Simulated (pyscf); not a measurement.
PySCF, gas phase, ωB97X-D3(BJ)/def2-SVP geometries.

**Question.** Estimate by transition-state theory (the high-pressure limit) the rate constant of cyclopropane (SMILES C1CC1) + amino radical (NH₂•) → •H₂C–CH₂–CH₂–NH₂ (doublet surface; C–C broken, C–N formed) at 600 K, with ωB97M-D3(BJ)/def2-TZVP energies (ideal gas, 1 atm, RRHO with modes under 100 cm⁻¹ raised to 100, one conformer, R ln 2 for chiral ones without a mode under 150 cm⁻¹; no tunnelling).

**Answer.** The electronic barrier is 37.7 kcal/mol and the thermal terms add +19.2, so ΔG‡ = 56.9 kcal/mol. With k_BT/h = 1.25e+13 s⁻¹ and RT = 1.192 kcal/mol, and a volume of 8.18e-20 cm³ per molecule at 1 atm, k = 2.0e-27 cm³ molecule⁻¹ s⁻¹. The product is born with the 65 kcal/mol of the reverse barrier and needs collisions to keep. Wigner's tunnelling factor for 971i cm⁻¹ would be 1.23. A shift of 1 kcal/mol in the barrier changes k by a factor 2.3. On the product side the descent ends in a point that may be a rotor saddle (no frequency run), 4.7 kcal/mol over the lowest minimum found and 62.2 kcal/mol under the saddle at ωB97X-D3(BJ)/def2-TZVP. From the product side, H₂C=CH₂ + •H₂C–NH₂ lies, by one bond made or cut, 47.3 kcal/mol under this saddle at ωB97M-D3(BJ)/def2-TZVP. cyclopropane lies 6.6 kcal/mol over its isomer H₂C=CH–CH₃ (electronic energy, ωB97M-D3(BJ)/def2-TZVP). This is the saddle that the search found; another between the same sides may lie lower.
